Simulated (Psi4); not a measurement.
# SiH4O (Si(OH)H3): r2SCAN/cc-pVTZ

Aim: the vertical singlet–triplet gap of SiH4O (Si(OH)H3) at r2SCAN/cc-pVTZ, from 2 runs. 

Program for the calculation: Psi4 1.11.

## (1) The molecule

SiH4O has 6 atoms, charge 0, and is taken as a singlet. SMILES: `[H][Si]([H])([H])O`. Geometry: relaxed at GFN2-xTB.

Bond lengths: Si1–O2 1.625 Å, O2–H3 0.953 Å, Si1–H4 1.464 Å, Si1–H5 1.464 Å, Si1–H6 1.453 Å. Angles: Si1–O2–H3 122.4°, O2–Si1–H4 110.3°, O2–Si1–H5 110.3°, O2–Si1–H6 101.4°, H4–Si1–H5 108.8°, H4–Si1–H6 112.9°, H5–Si1–H6 112.9°.

## (2) A single-point energy at r2SCAN/cc-pVTZ

calc.in

```
memory 1.6 GB

molecule {
  Si    -0.059940    -0.114970    -0.407910
  O     -0.059540    -0.091910     1.217130
  H      0.327320     0.620940     1.717260
  H      1.313150    -0.112770    -0.916850
  H     -0.760380     1.058380    -0.933190
  H     -0.760600    -1.359670    -0.676430
  units angstrom
  symmetry c1
  no_reorient
  no_com
}

set {
  puream               true
  e_convergence        1e-09
  d_convergence        1e-08
  scf_type             pk
  dft_radial_points    99
  dft_spherical_points 590
}

E = energy('r2scan/cc-pVTZ')
print_variables()
```

On the command line:

```bash
$ psi4 -i calc.in -o calc.out -n 1
```

calc.out:

```text
[...]
  Running in c1 symmetry.
[...]
  Nuclear repulsion =   65.669477756288146
[...]
  Multiplicity = 1
[...]
  Nalpha       = 13
  Nbeta        = 13
[...]
    Number of basis functions: 120
[...]
   @RKS iter   1:  -366.92019901577038   -1.99175e-01   6.34344e-03 ADIIS/DIIS
[...]
   @RKS iter  10:  -367.12436504121405   -6.13909e-11   9.33708e-09 DIIS
[...]
    Orbital Energies [Eh]
    ---------------------
    Doubly Occupied:
       1A    -65.841458     2A    -18.953210     3A     -5.209974
       4A     -3.552762     5A     -3.550614     6A     -3.550533
       7A     -0.971150     8A     -0.540772     9A     -0.440147
      10A     -0.351721    11A     -0.350498    12A     -0.298833
      13A     -0.274590
[...]
  @RKS Final Energy:  -367.12436504121405
   => Energetics <=
    Nuclear Repulsion Energy =             65.6694777562881455
    One-Electron Energy =                -637.9439473047963247
    Two-Electron Energy =                 236.1627958974428054
    DFT Exchange-Correlation Energy =     -31.0126913901487349
    Empirical Dispersion Energy =           0.0000000000000000
    VV10 Nonlocal Energy =                  0.0000000000000000
    Total Energy =                       -367.1243650412140482
[...]
 Multipole Moments:
 ------------------------------------------------------------------------------------
     Multipole            Electronic (a.u.)      Nuclear  (a.u.)        Total (a.u.)
 ------------------------------------------------------------------------------------
 L = 1.  Multiply by 2.5417464519 to convert [e a0] to [Debye]
 Dipole X            :          2.4951967           -2.2600935            0.2351031
 Dipole Y            :          4.4716416           -4.0401967            0.4314449
 Dipole Z            :         -6.0039295            6.0794190            0.0754895
 Magnitude           :                                                    0.4971085
[...]
```

Wall time 26 s (1 thread of AMD EPYC 9R45 (Zen 5), shared host); peak memory 0.93 GiB.

## (3) The triplet

input.in

```
memory 1.6 GB

molecule mol {
  0 3
  Si    -0.059940    -0.114970    -0.407910
  O     -0.059540    -0.091910     1.217130
  H      0.327320     0.620940     1.717260
  H      1.313150    -0.112770    -0.916850
  H     -0.760380     1.058380    -0.933190
  H     -0.760600    -1.359670    -0.676430
  symmetry c1
}

set globals {
  basis cc-pVTZ
  reference uks
  puream true
  e_convergence 1e-09
  d_convergence 1e-08
  scf_type pk
  dft_radial_points 99
  dft_spherical_points 590
  maxiter 200
}

E, wfn = energy('r2scan', return_wfn=True)
oeprop(wfn, 'WIBERG_LOWDIN_INDICES', 'DIPOLE', 'MULLIKEN_CHARGES')
```

On the command line:

```bash
$ psi4 -n 1 input.in input.out
```

input.out, cut to the lines that bear on the results:

```text
[...]
  Running in c1 symmetry.
[...]
  Nuclear repulsion =   65.669477756288146
[...]
  Multiplicity = 3
[...]
  Nalpha       = 14
  Nbeta        = 12
[...]
    Number of basis functions: 120
[...]
   @UKS iter   1:  -366.66107443267811    5.99494e-02   6.20635e-03 ADIIS/DIIS
[...]
   @UKS iter  17:  -366.88059058875399   -1.47793e-12   6.78177e-09 DIIS
[...]
   @S^2 Observed:                2.009691090E+00
[...]
  @UKS Final Energy:  -366.88059058875399
   => Energetics <=
    Nuclear Repulsion Energy =             65.6694777562881455
    One-Electron Energy =                -636.6494217572846992
    Two-Electron Energy =                 234.9821607496413094
    DFT Exchange-Correlation Energy =     -30.8828073373988161
    Empirical Dispersion Energy =           0.0000000000000000
    VV10 Nonlocal Energy =                  0.0000000000000000
    Total Energy =                       -366.8805905887539893
[...]
 Multipole Moments:
 ------------------------------------------------------------------------------------
     Multipole            Electronic (a.u.)      Nuclear  (a.u.)        Total (a.u.)
 ------------------------------------------------------------------------------------
 L = 1.  Multiply by 2.5417464519 to convert [e a0] to [Debye]
 Dipole X            :         -0.1563030            0.3078006            0.1514976
 Dipole Y            :         -0.2830649            0.5432950            0.2602301
 Dipole Z            :          1.4400099           -1.3312588            0.1087511
 Magnitude           :                                                    0.3201531
[...]
  Mulliken Charges: (a.u.)
   Center  Symbol    Alpha    Beta     Spin     Total
       1    SI     7.48058  6.65662  0.82396 -0.13720
       2     O     4.22345  3.76063  0.46282  0.01593
       3     H     0.65575  0.36590  0.28985 -0.02164
       4     H     0.56910  0.34818  0.22092  0.08272
       5     H     0.56611  0.35375  0.21237  0.08014
       6     H     0.50501  0.51493 -0.00992 -0.01995
   Total alpha = 14.00000, Total beta = 12.00000, Total charge =  0.00000
  Wiberg Bond Indices using Orthogonal Lowdin Orbitals:
[...]
```

Run time: 65 s. Hardware: 1 thread of AMD EPYC 9R45 (Zen 5), shared host; peak memory 0.93 GiB.

## (4) Summary of results

At r2SCAN/cc-pVTZ:

| quantity | value |
| --- | --- |
| singlet: total energy | -367.12437 Eh |
| singlet: dipole moment | 1.26 D |
| singlet: HOMO energy | -7.47 eV |
| singlet: LUMO energy | -0.13 eV |
| singlet: HOMO–LUMO gap | 7.34 eV |
| triplet: total energy | -366.88059 Eh |
| triplet: dipole moment | 0.81 D |
| triplet: HOMO energy (highest over α and β) | -1.89 eV |
| triplet: ⟨S²⟩ | 2.010 |
| vertical energy of the triplet above the singlet | 6.633 eV |

What this shows: At this shape the triplet lies 6.63 eV (640 kJ/mol) above the singlet. Mulliken charges (triplet) run from -0.14 on Si1 to +0.08 on H4; they depend strongly on the basis.
